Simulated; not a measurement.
in.yaml

```yaml
crystal:
  periodic: [false, false, false]
  atoms:
    - {symbol: C, position_ang: [0.000000, 0.000000, 0.710681]}
    - {symbol: Li, position_ang: [0.000000, 0.000000, -1.629319]}
    - {symbol: H, position_ang: [0.000000, 0.876160, 1.375736]}
    - {symbol: H, position_ang: [0.000000, -0.876160, 1.375736]}
basis:
  gaussian: {orbitals: STO-3G}
magnetization: {spin_polarized: false, initial_magnetization: 1}
correlation: {method: fic_mrcisd_q, electrons: outside_noble_gas, active_space: {window: {electrons: 3, orbitals: 3}, places: [1, 2]}}
accuracy: high
```

```sh
$ dft run in.yaml --threads 1 --pin off --events-out ev --progress --plain --max-ram 2393MiB
```

Q: One thing in this input was set wrong on purpose, beside settings that are merely unusual. What is the gravest fault, and what does the program do?

A: Two definitions of the active space. How the run ends: refused.
```
Error: invalid value for `correlation.active_space`: name one of window, places and ras
```

Cost: the calculation behind this (4 atoms in its input) lasted 0.03 s of wall time on one thread of AMD EPYC 7B13. The host was shared, and the program was a development build.
